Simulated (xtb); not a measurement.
xtb input:

```bash
xtb mol.xyz --gfn 2 --sp --chrg 0 --uhf 1
```
mol.xyz:
```
8

C      0.00109578     0.88292603    -0.03266360
C      0.76578700    -0.36066336     0.05127381
C     -0.76663254    -0.35872664     0.05221618
H      0.00167460     1.68930054    -0.74864081
H      1.29435639    -0.71852672    -0.82707129
H      1.25040395    -0.61994978     0.98734664
H     -1.25075168    -0.61678875     0.98888473
H     -1.29718468    -0.71525146    -0.82547761
```

Q: Predict the final energy.

A: -8.83908 Eh (GFN2-xTB).
